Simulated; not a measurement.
# BH3F− (SMILES [H][B-]([H])([H])F) at 6 levels

Aim: a comparison of 6 runs (HSE06/STO-3G, UPBE/STO-3G, UPBE0/STO-3G, revPBE/STO-3G, wB97M-V/STO-3G, UMP2/STO-3G) of BH3F−. 

The results are computed with an electronic-structure code.

3 further runs of the same task are left out: 2 that didn't finish, 1 set aside as unsound or not needed.

### Step 1. The system as given

The species is BH3F− (5 atoms), meant as a singlet with charge -1. As SMILES, `[H][B-]([H])([H])F`. The H5–B1 distance was set to 1.839 Å, away from the relaxed value. At this shape a bond of the SMILES string is far longer than usual.

Bond lengths: B1–F2 1.447 Å, B1–H3 1.227 Å, B1–H4 1.228 Å. Angles: F2–B1–H3 108.4°, F2–B1–H4 108.4°, H3–B1–H4 110.5°.

### Step 2. A single-point energy at HSE06/STO-3G (run 1)

job.yaml

```yaml
crystal:
  periodic: [false, false, false]
  atoms:
    - {symbol: B, position_ang: [0.290324, 0.502459, 0.141165]}
    - {symbol: F, position_ang: [0.303174, 0.481159, 1.587525]}
    - {symbol: H, position_ang: [1.450744, 0.513819, -0.255975]}
    - {symbol: H, position_ang: [-0.299876, 1.514749, -0.225845]}
    - {symbol: H, position_ang: [-0.581670, -1.003790, -0.453700]}
basis:
  gaussian: {orbitals: STO-3G}
total_charge: -1
hamiltonian: {xc: {name: HSE06}}
accuracy: high
```

Command:

```
$ dft run job.yaml --threads 1 --pin off --max-ram 2610MiB --events-out events.jsonl --progress --plain --runs-dir runs
```

Standard output:

```text
Warning: RAYON_NUM_THREADS=1 ignored (pool sized by the plan → 1); use --threads N
Functional definition: HSE06
  name "HSE06"
  parameter a = 0.25
  parameter omega = 0.11/bohr
  exchange = pbe_x - a*pbe_x_sr(omega) + a*exact_x_sr(omega)
  correlation = pbe_c
207 factors; integrals over basis functions are off by at most 1.1e-8 eV
48 factors; integrals over basis functions are off by at most 4.1e-10 eV
mean field evaluation 1: about -3379.5835 eV, gradient 4.2e1 eV
mean field evaluation 2: about -3381.0420 eV, gradient 3.1e1 eV
mean field evaluation 4: about -3386.2016 eV, gradient 3.1e0 eV
mean field evaluation 8: about -3386.1914 eV, gradient 2.5e-2 eV
mean field evaluation 16: about -3386.1914 eV, gradient 2.8e-8 eV
mean field -3386.19143380 eV, -124.4402399492 hartree, gradient 2.8e-8 eV, S^2 0.000000; 0 other end points of the search recorded, 0 dependent functions left out
reference -3386.19143529 eV, -124.4402400040 hartree; 9, 9 occupied and 4, 4 virtual orbitals, 207 factors
Total energy: -3386.19143529 eV, -124.4402400040 hartree
```

Wall time 0.91 s (1 thread of Arm Neoverse V1, shared host).

### Step 3. A single-point energy at UPBE/STO-3G (run 2)

run.yaml

```yaml
crystal:
  periodic: [false, false, false]
  atoms:
    - symbol: B
      position_ang: [0.290324, 0.502459, 0.141165]
    - symbol: F
      position_ang: [0.303174, 0.481159, 1.587525]
    - symbol: H
      position_ang: [1.450744, 0.513819, -0.255975]
    - symbol: H
      position_ang: [-0.299876, 1.514749, -0.225845]
    - symbol: H
      position_ang: [-0.581670, -1.003790, -0.453700]
basis:
  gaussian: {orbitals: STO-3G}
total_charge: -1
magnetization: {spin_polarized: true, initial_magnetization: 0}
hamiltonian: {xc: pbe}
accuracy: high
```

Command:

```
$ dft run run.yaml --threads 1 --pin off --max-ram 2610MiB --events-out events.jsonl --progress --plain --runs-dir runs
```

Standard output:

```text
Warning: RAYON_NUM_THREADS=1 ignored (pool sized by the plan → 1); use --threads N
Functional definition: PBE
  name "PBE"
  parameter kappa = 0.804
  parameter beta = 0.06672455060314922
  exchange = pbe_x(kappa = kappa, mu = beta*pi^2/3)
  correlation = pbe_c(beta = beta)
207 factors; integrals over basis functions are off by at most 1.1e-8 eV
mean field evaluation 1: about -3363.4106 eV, gradient 6.3e1 eV
mean field evaluation 2: about -3370.0227 eV, gradient 3.5e1 eV
mean field evaluation 4: about -3385.0326 eV, gradient 9.7e0 eV
mean field evaluation 8: about -3385.7116 eV, gradient 4.4e-2 eV
mean field evaluation 16: about -3385.7116 eV, gradient 1.4e-6 eV
mean field -3385.71159149 eV, -124.4226060696 hartree, gradient 6.7e-8 eV, S^2 0.000000; 0 other end points of the search recorded, 0 dependent functions left out
reference -3385.71159298 eV, -124.4226061244 hartree; 9, 9 occupied and 4, 4 virtual orbitals, 207 factors
Total energy: -3385.71159298 eV, -124.4226061244 hartree
```

Wall time 1.1 s (1 thread of Arm Neoverse V1, shared host); peak memory 0.11 GiB.

Runs 3 to 5 aren't shown in full; the table further down has their settings and results.

### Step 4. A single-point energy at UMP2/STO-3G (run 6)

input.yaml

```yaml
basis:
  gaussian: {orbitals: STO-3G}
crystal:
  periodic: [false, false, false]
  atoms:
    - {symbol: B, position_ang: [0.290324, 0.502459, 0.141165]}
    - {symbol: F, position_ang: [0.303174, 0.481159, 1.587525]}
    - {symbol: H, position_ang: [1.450744, 0.513819, -0.255975]}
    - {symbol: H, position_ang: [-0.299876, 1.514749, -0.225845]}
    - {symbol: H, position_ang: [-0.581670, -1.003790, -0.453700]}
total_charge: -1
magnetization: {spin_polarized: true}
correlation: {method: mp2, frozen_orbitals: {B: 1, F: 1, H: 0}}
accuracy: high
```

Command:

```
$ dft run input.yaml --threads 1 --pin off --max-ram 2610MiB --events-out events.jsonl --progress --plain --runs-dir runs
```

Standard output:

```text
Warning: RAYON_NUM_THREADS=1 ignored (pool sized by the plan → 1); use --threads N
Functional definition: HF
  name "HF"
  exchange = exact_x
  correlation = 0
207 factors; integrals over basis functions are off by at most 1.1e-8 eV
mean field evaluation 1: about -3370.8006 eV, gradient 1.2e1 eV
mean field evaluation 2: about -3370.8567 eV, gradient 1.2e1 eV
mean field evaluation 4: about -3372.6313 eV, gradient 8.3e-1 eV
mean field evaluation 8: about -3372.6348 eV, gradient 3.1e-5 eV
mean field evaluation 16: about -3372.5581 eV, gradient 8.1e-1 eV
mean field -3372.63479497 eV, -123.9420426611 hartree, gradient 2.9e-8 eV, S^2 0.000000; 2 other end points of the search recorded, 0 dependent functions left out
2 core orbitals not correlated: weight in the atoms' cores, before any rotation towards them, 1.000 or more for the frozen orbitals, at most 0.000 for the correlated occupied ones
reference -3372.63479497 eV, -123.9420426611 hartree; 7, 7 occupied and 4, 4 virtual orbitals, 207 factors
second order -1.89347962 eV of doubles, -0.00000000 eV of singles
Total energy: -3374.52827458 eV, -124.0116267536 hartree
```

Wall time 0.08 s (1 thread of Arm Neoverse V1, shared host).

### Step 5. All runs side by side

| run | level | frozen core orbitals | energy (Eh) | wall time |
| --- | --- | --- | --- | --- |
| 1 | HSE06/STO-3G | – | -124.440240 | 0.91 s |
| 2 | UPBE/STO-3G | – | -124.422606 | 1.1 s |
| 3 | UPBE0/STO-3G | – | -124.446144 | 1.1 s |
| 4 | revPBE/STO-3G | – | -124.541665 | 0.71 s |
| 5 | wB97M-V/STO-3G | – | -124.549254 | 12 s |
| 6 | UMP2/STO-3G | 2 | -124.011627 | 0.08 s |

### Step 6. Results

| quantity | value |
| --- | --- |
| run 6: total energy | -124.01163 Eh |
| run 6: correlation energy (2 core orbitals frozen) | -69.6 mEh |

**Reading.** Totals of different functionals can't be ranked against each other. In runs 1, 2, 3, 4, 5, 6 the basis is minimal, so the values are rough. All runs together took 16 s, the longest 12 s.
